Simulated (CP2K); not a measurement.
**revPBE-D3(BJ)/TZV2P-MOLOPT-PBE-GTH (core potential) run of CHNS (isothiocyanic acid)**

Aim: the vertical ionisation energy of CHNS (isothiocyanic acid) at revPBE-D3(BJ)/TZV2P-MOLOPT-PBE-GTH (core potential), from 2 runs. 

The results are computed with CP2K 2026.2.

## 1. The structure to begin with

CHNS has 4 atoms, charge 0, and is taken as a singlet. As SMILES, `N=C=S`. The shape is that of a PBE0-D4/def2-TZVP optimisation.

Bond lengths: N1–C2 1.197 Å, C2–S3 1.563 Å, N1–H4 1.004 Å. Angles: N1–C2–S3 174.4°, C2–N1–H4 132.5°.

## 2. The energy at revPBE-D3(BJ)/TZV2P-MOLOPT-PBE-GTH (core potential)

molecule.xyz

```xyz
4

N     -0.250070     0.634650    -0.475270
C      0.306250    -0.206190     0.170680
S      1.162880    -1.237190     0.975330
H     -1.219070     0.808720    -0.670740
```

gas.inp

```
&GLOBAL
   PROJECT gas
   RUN_TYPE ENERGY
   PRINT_LEVEL MEDIUM
&END

&FORCE_EVAL
   METHOD QS
   &DFT
      BASIS_SET_FILE_NAME BASIS_MOLOPT_UZH
      POTENTIAL_FILE_NAME POTENTIAL_UZH
      CHARGE 0
      MULTIPLICITY 1
      # Quickstep
      &QS
         METHOD GPW
         EPS_DEFAULT 1.0E-10
      &END
      &MGRID
         CUTOFF 400
         REL_CUTOFF 50
         NGRIDS 4
      &END
      &POISSON
         PERIODIC NONE
         POISSON_SOLVER MULTIPOLE
      &END
      &SCF
         SCF_GUESS ATOMIC
         EPS_SCF 1.0E-06
         MAX_SCF 30
         &OT ON
            MINIMIZER CG
            PRECONDITIONER FULL_SINGLE_INVERSE
         &END
         &OUTER_SCF
            EPS_SCF 1.0E-06
            MAX_SCF 5
         &END
      &END
      # exchange and correlation
      &XC
         &XC_FUNCTIONAL
            &PBE
               PARAMETRIZATION REVPBE
            &END
         &END
         &VDW_POTENTIAL
            POTENTIAL_TYPE PAIR_POTENTIAL
            &PAIR_POTENTIAL
               TYPE DFTD3(BJ)
               PARAMETER_FILE_NAME dftd3.dat
               REFERENCE_FUNCTIONAL revPBE
               R_CUTOFF 15
            &END
         &END
      &END
      # extra output
      &PRINT
         &MOMENTS
            PERIODIC F
            REFERENCE COM
            MAX_MOMENT 1
         &END
         &MO_CUBES
            NLUMO 1
            NHOMO -1
            WRITE_CUBE F
         &END
         &HIRSHFELD OFF
         &END
      &END
   &END
   &SUBSYS
      &CELL
         ABC [angstrom] 9.4 9 8.6
         PERIODIC NONE
      &END
      &TOPOLOGY
         COORD_FILE_NAME molecule.xyz
         COORD_FILE_FORMAT XYZ
         &CENTER_COORDINATES
         &END
      &END
      &KIND N
         BASIS_SET TZV2P-MOLOPT-PBE-GTH-q5
         POTENTIAL GTH-PBE-q5
      &END
      &KIND C
         BASIS_SET TZV2P-MOLOPT-PBE-GTH-q4
         POTENTIAL GTH-PBE-q4
      &END
      &KIND S
         BASIS_SET TZV2P-MOLOPT-PBE-GTH-q6
         POTENTIAL GTH-PBE-q6
      &END
      &KIND H
         BASIS_SET TZV2P-MOLOPT-PBE-GTH-q1
         POTENTIAL GTH-PBE-q1
      &END
   &END
&END
```

On the command line:

```console
$ OMP_NUM_THREADS=1 cp2k.psmp -i gas.inp -o gas.out
```

The log of the run:

```text
CP2K| version string:                                       CP2K version 2026.2
[...]
 GLOBAL| Method name                                                        CP2K
[...]
 GLOBAL| Run type                                                         ENERGY
[...]
 DFT| Spin restricted Kohn-Sham (RKS) calculation                            RKS
 DFT| Multiplicity                                                             1
[...]
 DFT| Charge                                                                   0
[...]
 FUNCTIONAL| PBE:
[...]
 QS| Method:                                                                 GPW
[...]
 QS| Density cutoff [a.u.]:                                                200.0
[...]
 QS| Relative density cutoff [a.u.]:                                        25.0
[...]
                             - Atoms:                                          4
[...]
                             - Spherical basis functions:                    101
[...]
 Number of electrons:                                                         16
[...]
     1 OT CG       0.80E-01    0.8     0.18483744       -24.0507098194 -2.41E+01
[...]
     5 OT CG       0.12E+00    0.8     0.00000042       -26.4581558422 -6.19E-11
  *** SCF run converged in     5 steps ***
[...]
  Overlap energy of the core charge distribution:               0.00000315630035
  Self energy of the core charge distribution:                -63.75846649995532
  Core Hamiltonian energy:                                     17.33346852744997
  Hartree energy:                                              26.82165801846141
  Exchange-correlation energy:                                 -6.84866661234291
  Dispersion energy:                                           -0.00615243211008
  Total energy:                                               -26.45815584219658
[...]
                     Mulliken Population Analysis
 #  Atom  Element  Kind  Atomic population                           Net charge
       1     N        1          5.298443                             -0.298443
       2     C        2          3.503468                              0.496532
       3     S        3          6.267223                             -0.267223
       4     H        4          0.930866                              0.069134
 # Total charge                             16.000000                 -0.000000
[...]
  Dipole moment [Debye]
    X= -0.1758670E+01 Y=  0.5093800E+00 Z= -0.4964444E+00  Total=      1.8970623
[...]
 HOMO - LUMO gap [eV] :    4.410717
 ENERGY| Total FORCE_EVAL ( QS ) energy [hartree]            -26.458155842196575
[...]
```

Run time: 46 s. Hardware: 1 thread of Arm Neoverse V2, shared host; peak memory 0.68 GiB.

## 3. The doublet cation, same level

job.inp

```
&GLOBAL
  PROJECT_NAME job
  RUN_TYPE ENERGY
  PRINT_LEVEL MEDIUM
&END GLOBAL

&FORCE_EVAL
  METHOD Quickstep
  &DFT
    BASIS_SET_FILE_NAME BASIS_MOLOPT_UZH
    POTENTIAL_FILE_NAME POTENTIAL_UZH
    CHARGE 1
    MULTIPLICITY 2
    UNRESTRICTED_KOHN_SHAM T
    # Quickstep
    &QS
      METHOD GPW
      EPS_DEFAULT 1.0E-10
    &END QS
    &MGRID
      CUTOFF 400
      REL_CUTOFF 50
      NGRIDS 4
    &END MGRID
    # isolated system
    &POISSON
      PERIODIC NONE
      POISSON_SOLVER MULTIPOLE
    &END POISSON
    &SCF
      SCF_GUESS ATOMIC
      EPS_SCF 1.0E-06
      MAX_SCF 50
      &OT
        MINIMIZER DIIS
        PRECONDITIONER FULL_ALL
      &END OT
      &OUTER_SCF
        EPS_SCF 1.0E-06
        MAX_SCF 5
      &END OUTER_SCF
    &END SCF
    # functional
    &XC
      &XC_FUNCTIONAL
        &PBE
          PARAMETRIZATION REVPBE
        &END PBE
      &END XC_FUNCTIONAL
      &VDW_POTENTIAL
        POTENTIAL_TYPE PAIR_POTENTIAL
        &PAIR_POTENTIAL
          TYPE DFTD3(BJ)
          PARAMETER_FILE_NAME dftd3.dat
          REFERENCE_FUNCTIONAL revPBE
          R_CUTOFF 15
        &END PAIR_POTENTIAL
      &END VDW_POTENTIAL
    &END XC
    &PRINT
      &MOMENTS
        PERIODIC F
        REFERENCE COM
        MAX_MOMENT 1
      &END MOMENTS
      &MO_CUBES
        NLUMO 3
        NHOMO -1
        WRITE_CUBE F
      &END MO_CUBES
      &HIRSHFELD OFF
      &END HIRSHFELD
    &END PRINT
  &END DFT
  # structure
  &SUBSYS
    # vacuum box
    &CELL
      ABC 9.4 9 8.6
      PERIODIC NONE
    &END CELL
    &COORD
      N     -0.250070     0.634650    -0.475270
      C      0.306250    -0.206190     0.170680
      S      1.162880    -1.237190     0.975330
      H     -1.219070     0.808720    -0.670740
    &END COORD
    &TOPOLOGY
      &CENTER_COORDINATES
      &END CENTER_COORDINATES
    &END TOPOLOGY
    &KIND N
      BASIS_SET TZV2P-MOLOPT-PBE-GTH-q5
      POTENTIAL GTH-PBE-q5
    &END KIND
    &KIND C
      BASIS_SET TZV2P-MOLOPT-PBE-GTH-q4
      POTENTIAL GTH-PBE-q4
    &END KIND
    &KIND S
      BASIS_SET TZV2P-MOLOPT-PBE-GTH-q6
      POTENTIAL GTH-PBE-q6
    &END KIND
    &KIND H
      BASIS_SET TZV2P-MOLOPT-PBE-GTH-q1
      POTENTIAL GTH-PBE-q1
    &END KIND
  &END SUBSYS
&END FORCE_EVAL
```

On the command line:

```console
$ OMP_NUM_THREADS=1 cp2k.psmp -i job.inp > job.out 2>&1
```

The log of the run, shortened:

```text
CP2K| version string:                                       CP2K version 2026.2
[...]
 GLOBAL| Method name                                                        CP2K
[...]
 GLOBAL| Run type                                                         ENERGY
[...]
 DFT| Spin unrestricted (spin-polarized) Kohn-Sham calculation               UKS
 DFT| Multiplicity                                                             2
[...]
 DFT| Charge                                                                   1
[...]
 FUNCTIONAL| PBE:
[...]
 QS| Method:                                                                 GPW
[...]
 QS| Density cutoff [a.u.]:                                                200.0
[...]
 QS| Relative density cutoff [a.u.]:                                        25.0
[...]
                             - Atoms:                                          4
[...]
                             - Spherical basis functions:                    101
[...]
 Number of electrons:                                                          8
[...]
     1 OT DIIS     0.15E+00    1.3     0.14453208       -23.4410194310 -2.34E+01
[...]
     8 OT DIIS     0.15E+00    1.3     0.00000033       -26.0967689745 -9.08E-10
  *** SCF run converged in     8 steps ***
[...]
  Overlap energy of the core charge distribution:               0.00000315630035
  Self energy of the core charge distribution:                -63.75846649995532
  Core Hamiltonian energy:                                     17.01150876737807
  Hartree energy:                                              27.19435456398173
  Exchange-correlation energy:                                 -6.53801653008006
  Dispersion energy:                                           -0.00615243211008
  Total energy:                                               -26.09676897448533
[...]
                     Mulliken Population Analysis
 #  Atom  Element  Kind  Atomic population (alpha,beta) Net charge  Spin moment
       1     N        1         2.727150     2.332040    -0.059190     0.395110
       2     C        2         1.621870     1.779740     0.598390    -0.157871
       3     S        3         3.217200     2.455499     0.327301     0.761701
[...]
  Dipole moment [Debye]
    X= -0.1907505E+01 Y=  0.5615170E+00 Z= -0.5422995E+00  Total=      2.0610597
[...]
 HOMO - LUMO gap [eV] :    0.815399
 ENERGY| Total FORCE_EVAL ( QS ) energy [hartree]            -26.096768974485325
[...]
```

It took 81 s on 1 thread of Arm Neoverse V2, shared host; peak memory 0.85 GiB.

## 4. What came out

Level: revPBE-D3(BJ)/TZV2P-MOLOPT-PBE-GTH (core potential).

```
                                          quantity          value
                        singlet CHNS: total energy   -26.45816 Eh
                       singlet CHNS: dipole moment         1.90 D
                         singlet CHNS: HOMO energy       -6.31 eV
                         singlet CHNS: LUMO energy       -1.90 eV
                       singlet CHNS: HOMO–LUMO gap        4.41 eV
                   singlet CHNS: dispersion energy  -16.15 kJ/mol
                      doublet cation: total energy   -26.09677 Eh
doublet cation: HOMO energy (highest over α and β)      -14.10 eV
 doublet cation: LUMO energy (lowest over α and β)      -13.29 eV
                 doublet cation: dispersion energy  -16.15 kJ/mol
                              doublet cation: ⟨S²⟩          0.766
vertical ionisation energy (to the doublet cation)       9.834 eV
```

In words: Removing an electron at fixed nuclei costs 9.83 eV (227 kcal/mol). −ε(HOMO) before ionisation, 6.31 eV, is 3.52 eV below this ionisation energy.
